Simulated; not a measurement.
**AlN⁺, doublet: the ladder up to full CI**

Geometry: that of the AlN, triplet, kept fixed. The quartet lies 0.7 eV lower here.

```xyz
2

Al    0.0000    0.0000    0.0000
N     0.0000    0.0000    1.7893
```

Basis 6-31G. Correlated methods freeze the noble-gas cores, which leaves 7 electrons in 16 orbitals. Prefix R: restricted or restricted open-shell reference; prefix U: unrestricted. Active spaces: valence = (7e, 8o) chosen from the atoms' valence shells.

Full CI is exact within this basis and frozen core; it isn't the basis-set limit. The frozen core follows each run's orbitals, which can shift R against U totals by a few meV.

For open shells CISD and CISDTQ are restricted-active-space CI with the open shells as a complete middle space.

The determinant under UMP2, UCCSD, UCCSD(T), UCCSDT, UCCSDT(Q), UCCSDTQ fills its π shells in a way that full CI's natural occupations don't show, so these levels stand on another configuration than full CI's state and aren't compared.

The UHF ⟨S²⟩ is 1.767. The ⟨S²⟩ of the determinant under UCCSD is 1.786. The T1 diagnostic (RCCSD) is 0.1086, the largest doubles amplitude (RCCSD) is 0.273 and the T1 diagnostic (UCCSD) is 0.0352.

| level | E − E(full CI) (kcal/mol) | share of correlation (%) | wall time |
| --- | --- | --- | --- |
| RHF | 106.03 | 0.00 | – |
| UHF† | 55.76 | – | 0.63 s |
| RMP2 | 34.27 | 67.68 | – |
| UMP2† | 27.19 | – | – |
| CISD | 14.53 | 86.29 | 1.2 s |
| RCCSD | 7.01 | 93.39 | – |
| UCCSD*† | -0.06 | – | – |
| RCCSD(T) | 1.28 | 98.79 | 2.4 s |
| UCCSD(T)*† | -9.89 | – | 3.8 s |
| BCCD(T)* | 2.63 | 97.52 | 3 s |
| RCCSDT | 0.42 | 99.60 | – |
| UCCSDT*† | -15.98 | – | – |
| CISDTQ | 0.51 | 99.52 | 3.5 s |
| RCCSDT(Q) | -0.33 | 100.31 | 6.5 s |
| UCCSDT(Q)*† | -17.57 | – | 11 s |
| RCCSDTQ | 0.01 | 99.99 | 31 s |
| UCCSDTQ*† | -16.61 | – | 54 s |
| CASSCF (valence space) | 19.38 | 81.72 | – |
| NEVPT2 (valence space) | 5.67 | 94.66 | 3.5 s |
| MRCISD (valence space) | 1.38 | 98.69 | – |
| MRCISD+Q (valence space) | 1.08 | 98.98 | 4.5 s |

An asterisk marks runs whose energy the program itself flagged as in doubt. A dagger marks rows that describe another state than the reference (another or a broken symmetry, a higher spin or other natural occupations), so the difference holds a gap between states beside the method's error.

The correlation energy at full CI, counted from RHF, is -4.598 eV. That run took 6 s on 1 thread of Intel Xeon Platinum 8259CL, shared host over 254,800 determinants.

Times hold each run's SCF and search for its determinant on a shared host, so for small cases they say little of a method's own cost; they ran on 1 thread of Intel Xeon Platinum 8259CL.

Not variational, and here over 5 meV under the exact energy: RCCSDT(Q).

Unrestricted levels hold only the spin's projection, and here they fall towards a lower state of higher spin.

The full-CI state has the irrep B2 of C2v, in the program's axes (one component, if the state is degenerate).

Natural occupations of full CI about the gap: 1.977 1.883 1.679 0.983 0.305 0.109 0.024 0.019 0.008 0.006; effectively unpaired electrons, Σ n²(2−n)², 1.66.
